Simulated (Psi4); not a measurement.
# C2HF (fluoroacetylene): B3LYP/def2-TZVP (density fitting with cc-pvqz-jkfit, sweep point 5)

What is the vertical ionisation energy of C2HF (fluoroacetylene) at B3LYP/def2-TZVP (density fitting with cc-pvqz-jkfit, sweep point 5)? 

The calculation is run with Psi4 1.11.

2 further runs of the same task are left out: 2 set aside as unsound or not needed.

## Step 1: The molecule

The species is C2HF (4 atoms), meant as a singlet with charge 0. As SMILES, `C#CF`. The shape is that of a PBE0-D4/def2-TZVP optimisation.

Bond lengths: C1–C2 1.192 Å, C2–F3 1.270 Å, C1–H4 1.063 Å. Angles: C1–C2–F3 180.0°, C2–C1–H4 180.0°.

## Step 2: A single-point energy at B3LYP/def2-TZVP (density fitting with cc-pvqz-jkfit, sweep point 5)

Input file calc.in:

```
memory 1.6 GB

molecule m {
  0 1
  C     -0.361030     0.453110    -0.290220
  C      0.303270    -0.380840     0.243810
  F      1.010600    -1.269010     0.812300
  H     -0.952830     1.196740    -0.765890
  units angstrom
  symmetry c1
}

set {
  puream true
  scf_type df
  dft_radial_points 99
  dft_spherical_points 590
  df_basis_scf cc-pvqz-jkfit
}

energy('b3lyp/def2-TZVP')
```

Run with:

```sh
$ psi4 calc.in calc.out -n 1
```

calc.out:

```text
[...]
  Running in c1 symmetry.
[...]
  Nuclear repulsion =   55.832094169203366
[...]
  Multiplicity = 1
[...]
  Nalpha       = 11
  Nbeta        = 11
[...]
    Number of basis functions: 99
[...]
   @DF-RKS iter   1:  -176.37715420539303   -2.15003e-01   7.28551e-03 ADIIS/DIIS
[...]
   @DF-RKS iter   8:  -176.62170659858413   -4.84610e-09   2.54672e-07 DIIS
[...]
    Orbital Energies [Eh]
    ---------------------
    Doubly Occupied:
       1A    -24.769401     2A    -10.270848     3A    -10.186194
       4A     -1.312162     5A     -0.776128     6A     -0.646357
       7A     -0.537113     8A     -0.533257     9A     -0.533257
      10A     -0.296367    11A     -0.296367
[...]
  @DF-RKS Final Energy:  -176.62170659858413
   => Energetics <=
    Nuclear Repulsion Energy =             55.8320941692033657
    One-Electron Energy =                -352.0323670048576901
    Two-Electron Energy =                 137.0607160927110328
    DFT Exchange-Correlation Energy =     -17.4821498556407988
    Empirical Dispersion Energy =           0.0000000000000000
    VV10 Nonlocal Energy =                  0.0000000000000000
    Total Energy =                       -176.6217065985841259
[...]
 Multipole Moments:
 ------------------------------------------------------------------------------------
     Multipole            Electronic (a.u.)      Nuclear  (a.u.)        Total (a.u.)
 ------------------------------------------------------------------------------------
 L = 1.  Multiply by 2.5417464519 to convert [e a0] to [Debye]
 Dipole X            :          1.7224936           -1.8442565           -0.1217629
 Dipole Y            :         -2.1629387            2.3160865            0.1531477
 Dipole Z            :          1.3845421           -1.4823992           -0.0978570
 Magnitude           :                                                    0.2187611
[...]
```

It took 9.9 s on 1 thread of AMD EPYC 7R43 (Zen 3), shared host; peak memory 0.77 GiB.

## Step 3: The doublet cation, same level

Input file input.inp:

```
memory 1600 mb

molecule {
  1 2
  C     -0.361030     0.453110    -0.290220
  C      0.303270    -0.380840     0.243810
  F      1.010600    -1.269010     0.812300
  H     -0.952830     1.196740    -0.765890
  units angstrom
  symmetry c1
}

set {
  reference            uks
  puream               true
  scf_type             df
  dft_radial_points    99
  dft_spherical_points 590
  df_basis_scf         cc-pvqz-jkfit
  maxiter              100
}

energy("b3lyp/def2-TZVP")
```

Run with:

```sh
$ psi4 -n 1 input.inp input.out
```

input.out:

```text
[...]
  Running in c1 symmetry.
[...]
  Nuclear repulsion =   55.832094169203366
[...]
  Multiplicity = 2
[...]
  Nalpha       = 11
  Nbeta        = 10
[...]
    Number of basis functions: 99
[...]
   @DF-UKS iter   1:  -176.06028169997575    1.01869e-01   5.65278e-03 DIIS/ADIIS
[...]
   @DF-UKS iter   9:  -176.20897119944149   -4.32109e-08   8.15884e-07 DIIS
[...]
   @S^2 Observed:                7.519425414E-01
[...]
    Orbital Energies [Eh]
    ---------------------
    Alpha Occupied:
       1A    -25.095319     2A    -10.651566     3A    -10.571022
       4A     -1.624157     5A     -1.160325     6A     -0.955180
       7A     -0.862460     8A     -0.852124     9A     -0.835801
      10A     -0.670347    11A     -0.637375
    Alpha Virtual:
      12A     -0.293885    13A     -0.268108    14A     -0.252720
      15A     -0.155813    16A     -0.088655    17A     -0.044007
      18A     -0.034307    19A     -0.002800    20A      0.053815
      21A      0.062674    22A      0.085543    23A      0.153119
      24A      0.250303    25A      0.250601    26A      0.304838
[...]
  @DF-UKS Final Energy:  -176.20897119944149
   => Energetics <=
    Nuclear Repulsion Energy =             55.8320941692033657
    One-Electron Energy =                -344.6916897139308844
    Two-Electron Energy =                 129.8531186464423968
    DFT Exchange-Correlation Energy =     -17.2024943011563565
    Empirical Dispersion Energy =           0.0000000000000000
    VV10 Nonlocal Energy =                  0.0000000000000000
    Total Energy =                       -176.2089711994414927
[...]
 Multipole Moments:
 ------------------------------------------------------------------------------------
     Multipole            Electronic (a.u.)      Nuclear  (a.u.)        Total (a.u.)
 ------------------------------------------------------------------------------------
 L = 1.  Multiply by 2.5417464519 to convert [e a0] to [Debye]
 Dipole X            :          1.0168611           -1.8442565           -0.8273954
 Dipole Y            :         -1.2769789            2.3160865            1.0391075
 Dipole Z            :          0.8173938           -1.4823992           -0.6650053
 Magnitude           :                                                    1.4854493
[...]
```

Wall time 18 s (1 thread of AMD EPYC 7R43 (Zen 3), shared host); peak memory 0.77 GiB.

## Step 4: Results

Level: B3LYP/def2-TZVP (density fitting with cc-pvqz-jkfit, sweep point 5).

| quantity | value |
| --- | --- |
| singlet C2HF: total energy | -176.62171 Eh |
| singlet C2HF: dipole moment | 0.56 D |
| singlet C2HF: HOMO energy | -8.06 eV |
| singlet C2HF: LUMO energy | 0.89 eV |
| singlet C2HF: HOMO–LUMO gap | 8.96 eV |
| doublet cation: total energy | -176.20897 Eh |
| doublet cation: HOMO energy (highest over α and β) | -17.05 eV |
| doublet cation: LUMO energy (lowest over α and β) | -14.43 eV |
| doublet cation: ⟨S²⟩ | 0.752 |
| vertical ionisation energy (to the doublet cation) | 11.231 eV |

The vertical ionisation energy comes to 11.23 eV (259 kcal/mol). −ε(HOMO) before ionisation, 8.06 eV, is 3.17 eV below this ionisation energy.
